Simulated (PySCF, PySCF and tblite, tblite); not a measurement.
# C₅H₆: conformers and averaged spectra, part 3 of 3

PySCF and tblite. Atoms count from 0.

### 12 Shieldings, conformer 1: PBE0/pcSseg-1

Job settings and geometry (Å):

```
{"job": {"xc": "PBE0", "basis": "pcSseg-1", "kind": "nmr", "pop": false}, "charge": 0, "multiplicity": 1}
C      2.544332    -0.377756    -0.618762
C      1.306692    -0.343495    -0.203507
C      0.057470    -0.305770     0.214840
C     -0.951679     0.619594    -0.286214
C     -2.219285     0.649918     0.145975
H      3.322972     0.225649    -0.138607
H      2.846465    -1.011719    -1.460236
H     -0.250969    -1.016827     0.992529
H     -0.624185     1.320036    -1.061827
H     -2.574509    -0.038606     0.919142
H     -2.941500     1.361737    -0.259468
```

What it wrote:

```text
coarse grid: 9152 points
cycle   1  E = -193.7313478745  dE =  5.177e-01  |g| = 3.056e-01  |ddm| = 3.176e+00
cycle   2  E = -193.7362863202  dE = -4.938e-03  |g| = 2.895e-01  |ddm| = 5.459e-01
cycle   3  E = -193.7582558912  dE = -2.197e-02  |g| = 5.160e-02  |ddm| = 2.565e-01
cycle   4  E = -193.7587777758  dE = -5.219e-04  |g| = 2.965e-02  |ddm| = 7.733e-02
cycle   5  E = -193.7590151543  dE = -2.374e-04  |g| = 4.809e-03  |ddm| = 2.715e-02
cycle   6  E = -193.7590204158  dE = -5.261e-06  |g| = 1.597e-03  |ddm| = 4.914e-03
final grid: 88272 points
cycle   7  E = -193.7899890702  dE = -1.371e-05  |g| = 6.479e-03  |ddm| = 2.961e-02
cycle   8  E = -193.7899813861  dE =  7.684e-06  |g| = 8.331e-03  |ddm| = 1.386e-02
cycle   9  E = -193.7900002526  dE = -1.887e-05  |g| = 1.933e-03  |ddm| = 8.502e-03
cycle  10  E = -193.7900012166  dE = -9.640e-07  |g| = 1.263e-04  |ddm| = 1.456e-03
cycle  11  E = -193.7900012183  dE = -1.715e-09  |g| = 1.029e-04  |ddm| = 2.204e-04
cycle  12  E = -193.7900012213  dE = -2.948e-09  |g| = 1.961e-05  |ddm| = 1.079e-04
cycle  13  E = -193.7900012214  dE = -8.652e-11  |g| = 5.819e-06  |ddm| = 1.823e-05
converged SCF energy = -193.7900012214

GIAO shielding tensors (ppm)
atom      isotropic    diamagn.    paramagn.     s11        s22        s33       span
  0 C      103.785     260.970    -157.185     14.811    130.241    166.303    151.492
  1 C      -44.251     263.224    -307.475    -68.366    -42.461    -21.926     46.440
  2 C       84.139     258.512    -174.373      5.206    101.736    145.473    140.267
  3 C       43.234     254.672    -211.439    -74.026     51.530    152.197    226.223
  4 C       61.719     254.215    -192.496    -46.984     73.993    158.149    205.133
  5 H       26.083      29.152      -3.069     24.336     24.732     29.181      4.845
  6 H       26.082      28.988      -2.907     24.337     24.725     29.183      4.846
  7 H       25.299      31.380      -6.081     23.318     24.868     27.712      4.394
  8 H       24.988      31.415      -6.428     23.334     23.741     27.888      4.554
  9 H       25.886      30.566      -4.681     23.040     25.339     29.279      6.239
 10 H       26.032      28.708      -2.676     23.430     25.196     29.469      6.039
```

Run time: 5 s. Hardware: 1 thread of Arm Neoverse V2, shared host; peak memory 0.58 GiB.

Key values: HOMO -6.70 eV, LUMO -0.75 eV; dipole 0.24 D.

### 13 Single-point energy, conformer 1: wB97X/def2-SVP

Changed since step 12:

```diff
@@ -1,2 +1,2 @@
-{"job": {"xc": "PBE0", "basis": "pcSseg-1", "kind": "nmr", "pop": false}, "charge": 0, "multiplicity": 1}
+{"job": {"xc": "wB97X", "basis": "def2-SVP", "kind": "sp"}, "charge": 0, "multiplicity": 1}
 C      2.544332    -0.377756    -0.618762
```

What it wrote:

```text
coarse grid: 9152 points
cycle   1  E = -193.8044104574  dE =  6.653e-01  |g| = 2.043e-01  |ddm| = 3.515e+00
cycle   2  E = -193.8202497412  dE = -1.584e-02  |g| = 7.987e-02  |ddm| = 3.794e-01
cycle   3  E = -193.8218103591  dE = -1.561e-03  |g| = 4.321e-02  |ddm| = 1.305e-01
cycle   4  E = -193.8223574069  dE = -5.470e-04  |g| = 1.257e-02  |ddm| = 6.353e-02
cycle   5  E = -193.8224063015  dE = -4.889e-05  |g| = 2.394e-03  |ddm| = 1.526e-02
cycle   6  E = -193.8224109937  dE = -4.692e-06  |g| = 1.043e-03  |ddm| = 6.674e-03
final grid: 88272 points
cycle   7  E = -193.8551115763  dE = -4.195e-05  |g| = 2.488e-03  |ddm| = 1.577e-02
cycle   8  E = -193.8551128743  dE = -1.298e-06  |g| = 1.570e-03  |ddm| = 4.336e-03
cycle   9  E = -193.8551134798  dE = -6.055e-07  |g| = 4.731e-04  |ddm| = 1.864e-03
cycle  10  E = -193.8551135455  dE = -6.565e-08  |g| = 1.150e-04  |ddm| = 6.452e-04
cycle  11  E = -193.8551135497  dE = -4.225e-09  |g| = 1.938e-05  |ddm| = 1.522e-04
cycle  12  E = -193.8551135500  dE = -2.865e-10  |g| = 1.143e-05  |ddm| = 5.861e-05
converged SCF energy = -193.8551135500
```

Run time: 2.3 s. Hardware: 1 thread of Arm Neoverse V2, shared host; peak memory 0.58 GiB.

In short: HOMO -8.82 eV, LUMO 1.49 eV; dipole 0.24 D.

### 14 Shieldings, conformer 2: PBE0/pcSseg-1

Job settings and geometry (Å):

```
{"job": {"xc": "PBE0", "basis": "pcSseg-1", "kind": "nmr", "pop": false}, "charge": 0, "multiplicity": 1}
C     -2.085000     0.679638     0.426846
C     -1.099737    -0.171301     0.323286
C     -0.099026    -1.020759     0.214872
C      1.304809    -0.671752    -0.038116
C      1.802984     0.563759    -0.168437
H     -2.667050     0.987072    -0.449449
H     -2.364977     1.113323     1.393698
H     -0.331125    -2.087172     0.321753
H      1.983917    -1.526747    -0.121062
H      1.163348     1.448552    -0.091024
H      2.866807     0.724552    -0.357170
```

What it wrote:

```text
coarse grid: 9152 points
cycle   1  E = -193.7258418306  dE =  5.142e-01  |g| = 3.122e-01  |ddm| = 3.159e+00
cycle   2  E = -193.7297956871  dE = -3.954e-03  |g| = 3.017e-01  |ddm| = 5.699e-01
cycle   3  E = -193.7539648844  dE = -2.417e-02  |g| = 4.288e-02  |ddm| = 2.751e-01
cycle   4  E = -193.7542641167  dE = -2.992e-04  |g| = 2.892e-02  |ddm| = 6.231e-02
cycle   5  E = -193.7544900754  dE = -2.260e-04  |g| = 5.553e-03  |ddm| = 2.545e-02
cycle   6  E = -193.7544969661  dE = -6.891e-06  |g| = 1.859e-03  |ddm| = 5.304e-03
final grid: 88272 points
cycle   7  E = -193.7857967341  dE = -1.442e-05  |g| = 6.668e-03  |ddm| = 2.999e-02
cycle   8  E = -193.7857883565  dE =  8.378e-06  |g| = 8.595e-03  |ddm| = 1.385e-02
cycle   9  E = -193.7858087032  dE = -2.035e-05  |g| = 1.855e-03  |ddm| = 8.211e-03
cycle  10  E = -193.7858096000  dE = -8.968e-07  |g| = 1.822e-04  |ddm| = 1.456e-03
cycle  11  E = -193.7858096064  dE = -6.390e-09  |g| = 1.024e-04  |ddm| = 2.304e-04
cycle  12  E = -193.7858096092  dE = -2.770e-09  |g| = 1.849e-05  |ddm| = 9.326e-05
cycle  13  E = -193.7858096092  dE = -7.822e-11  |g| = 5.771e-06  |ddm| = 2.056e-05
converged SCF energy = -193.7858096092

GIAO shielding tensors (ppm)
atom      isotropic    diamagn.    paramagn.     s11        s22        s33       span
  0 C      101.059     261.484    -160.425      7.445    129.767    165.966    158.521
  1 C      -42.009     264.698    -306.707    -62.724    -47.245    -16.057     46.666
  2 C       89.695     256.776    -167.081      6.058    111.281    151.745    145.686
  3 C       48.849     255.408    -206.559    -69.450     56.979    159.018    228.468
  4 C       59.149     255.899    -196.750    -60.296     70.160    167.582    227.878
  5 H       25.926      29.823      -3.897     24.284     24.400     29.095      4.811
  6 H       25.936      29.281      -3.345     24.316     24.388     29.102      4.786
  7 H       25.610      29.726      -4.116     23.058     26.403     27.370      4.312
  8 H       25.499      30.098      -4.598     23.903     24.904     27.691      3.788
  9 H       25.355      32.467      -7.112     22.826     24.086     29.153      6.326
 10 H       25.607      28.725      -3.118     22.827     25.191     28.802      5.974
```

It took 5.2 s on 1 thread of Arm Neoverse V2, shared host; peak memory 0.58 GiB.

Key values: HOMO -6.64 eV, LUMO -0.95 eV; dipole 0.16 D.

### 15 Single-point energy, conformer 2: wB97X/def2-SVP

Changed since step 14:

```diff
@@ -1,2 +1,2 @@
-{"job": {"xc": "PBE0", "basis": "pcSseg-1", "kind": "nmr", "pop": false}, "charge": 0, "multiplicity": 1}
+{"job": {"xc": "wB97X", "basis": "def2-SVP", "kind": "sp"}, "charge": 0, "multiplicity": 1}
 C     -2.085000     0.679638     0.426846
```

What it wrote:

```text
coarse grid: 9152 points
cycle   1  E = -193.8000666399  dE =  6.585e-01  |g| = 2.090e-01  |ddm| = 3.545e+00
cycle   2  E = -193.8157571110  dE = -1.569e-02  |g| = 8.910e-02  |ddm| = 3.982e-01
cycle   3  E = -193.8176713228  dE = -1.914e-03  |g| = 4.354e-02  |ddm| = 1.413e-01
cycle   4  E = -193.8182310462  dE = -5.597e-04  |g| = 1.305e-02  |ddm| = 6.261e-02
cycle   5  E = -193.8182846364  dE = -5.359e-05  |g| = 2.977e-03  |ddm| = 1.550e-02
cycle   6  E = -193.8182905488  dE = -5.912e-06  |g| = 1.128e-03  |ddm| = 7.062e-03
final grid: 88272 points
cycle   7  E = -193.8520951232  dE = -3.725e-05  |g| = 2.599e-03  |ddm| = 1.653e-02
cycle   8  E = -193.8520962910  dE = -1.168e-06  |g| = 1.711e-03  |ddm| = 4.452e-03
cycle   9  E = -193.8520970268  dE = -7.358e-07  |g| = 4.506e-04  |ddm| = 1.959e-03
cycle  10  E = -193.8520970806  dE = -5.384e-08  |g| = 1.189e-04  |ddm| = 5.889e-04
cycle  11  E = -193.8520970849  dE = -4.275e-09  |g| = 2.623e-05  |ddm| = 1.522e-04
cycle  12  E = -193.8520970852  dE = -3.121e-10  |g| = 1.434e-05  |ddm| = 5.129e-05
converged SCF energy = -193.8520970852
```

Wall time 2.4 s (1 thread of Arm Neoverse V2, shared host); peak memory 0.58 GiB.

Key values: HOMO -8.80 eV, LUMO 1.34 eV; dipole 0.16 D.

### 16 The ensemble: properties at PBE0/pcSseg-1

Job settings and geometry (Å):

```
{"job": {"study": "conf", "smiles": "C=C=CC=C", "search": {"seed": 5042, "n_embed": 90, "ff_keep": 14, "window": 3.0, "nmax": 8, "temps": [150, 200, 250, 298.15, 400], "t_ref": 298.15, "order": 0.0005, "geom": true}, "level": {"nmr": {"xc": "PBE0", "basis": "pcSseg-1"}, "sp": {"xc": "wB97X", "basis": "def2-SVP"}, "change": "PBE0/pcSseg-1; energies wB97X/def2-SVP", "top": 4}, "kind": "conf"}, "charge": 0, "multiplicity": 1}
C      2.544332    -0.377756    -0.618762
C      1.306692    -0.343495    -0.203507
C      0.057470    -0.305770     0.214840
C     -0.951679     0.619594    -0.286214
C     -2.219285     0.649918     0.145975
H      3.322972     0.225649    -0.138607
H      2.846465    -1.011719    -1.460236
H     -0.250969    -1.016827     0.992529
H     -0.624185     1.320036    -1.061827
H     -2.574509    -0.038606     0.919142
H     -2.941500     1.361737    -0.259468
```

What it wrote:

```text
conformer  sym    E(xTB)   E(DFT)   G(298.15 K)  weight  dipole/D
    1     Cs      0.000    0.000    0.000   0.9454    0.239
    2     Cs      1.323    1.893    1.689   0.0546    0.161

mean shielding (ppm) by class
class atoms           150 K      200 K      250 K   298.15 K      400 K
  0 C  0            103.778    103.752    103.702    103.636    103.475
  1 C  1            -44.245    -44.224    -44.182    -44.128    -43.996
  2 C  2             84.153     84.206     84.308     84.442     84.771
  3 C  3             43.248     43.302     43.405     43.541     43.872
  4 C  4             61.713     61.688     61.641     61.579     61.427
  5 H  5,6           26.082      26.08     26.078     26.074     26.065
  6 H  7               25.3     25.303     25.309     25.316     25.335
  7 H  8             24.989     24.994     25.003     25.016     25.046
  8 H  9             25.885      25.88      25.87     25.857     25.826
  9 H  10            26.031     26.027     26.019     26.009     25.984
```

Wall time 15 s (1 thread of Arm Neoverse V2, shared host). This counts the runs that the step sums up.

Against the first level, at 298 K (shifts, ppm; largest changes first):

| atoms | PBE0/pcSseg-1 in chloroform | PBE0/pcSseg-1 | change |
| --- | --- | --- | --- |
| C4 | 124.4 | 122.8 | -1.6 |
| C3 | 141.8 | 140.9 | -1.0 |
| C0 | 81.7 | 80.8 | -1.0 |
| H5, H6 | 5.36 | 5.19 | -0.17 |
| C1 | 228.4 | 228.5 | +0.2 |
| H7 | 6.11 | 5.95 | -0.16 |
| C2 | 100.1 | 100.0 | -0.2 |
| H9 | 5.54 | 5.41 | -0.13 |
| H10 | 5.38 | 5.26 | -0.13 |
| H8 | 6.36 | 6.25 | -0.11 |

Weights: from B3LYP/def2-TZVP in chloroform energies 1: 98 %, 2: 2 %; from wB97X/def2-SVP energies 1: 95 %, 2: 5 % (with a dispersion term where the level has one and the same thermal terms, so they don't follow from the SCF energies alone). Times: 49 s and 15 s.

### 17 Summary of results

The summary covers parts 1 to 3.

| quantity | value |
| --- | --- |
| conformers | 2; the first in weight is no. 1 (Cs), 98 % at 298 K |
| root-mean-square dipole | 0.29 D |
| averaged ¹³C shifts (PBE0/pcSseg-1 in chloroform) | 228.4, 141.8, 124.4, 100.1, 81.7 ppm |
| averaged ¹H shifts (PBE0/pcSseg-1 in chloroform) | 6.36, 6.11, 5.54, 5.38, 5.36 ppm |

What this shows: Conformer 1 leads with 98 % at 298 K, and its share goes from 100 % at 150 K to 95 % at 400 K. Against 3 measured ¹H shifts the average misses by 0.26 ppm, the leading conformer alone by 0.26 ppm. Vibration is missing from the shifts, so part of that gap is not the functional's. Among vicinal couplings, H7–H8 differs most between the conformers listed (12.0 for no. 1, 8.7 for no. 2; average 11.9 Hz). Between PBE0/pcSseg-1 in chloroform and PBE0/pcSseg-1, C4 changes most, by 1.6 ppm; the energies behind both averages, dispersion terms included where typed, rank the same conformer first.
